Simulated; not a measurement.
Species: COS (charge 0, triplet). SMILES of the parent species: S=C=O
Geometry from a B3LYP-D3(BJ)/def2-TZVP optimisation:
```
C
O 1 1.1789
S 1 1.7751 2 123.22
```
Charge 0, spin multiplicity 3.

Parts of the frozen-core correlation energy in cc-pwCVTZ (hartree). Frozen orbitals: 7; correlated occupied orbitals by spin: 9 and 7; virtual: 129 and 131.

| term | value |
|---|---|
| reference (HF) | -510.25364 |
| MP2 opposite-spin | -0.37722 |
| MP2 same-spin | -0.13359 |
| CCSD correlation | -0.52896 |
| (T) | [?] |
| T1 diagnostic | [?] |
| largest doubles amplitude | 0.066 |
| <S^2> of the reference | [?] |

Fill in the missing entries.


- (T), value: -0.02773
- T1 diagnostic, value: 0.023
- <S^2> of the reference, value: 2.031
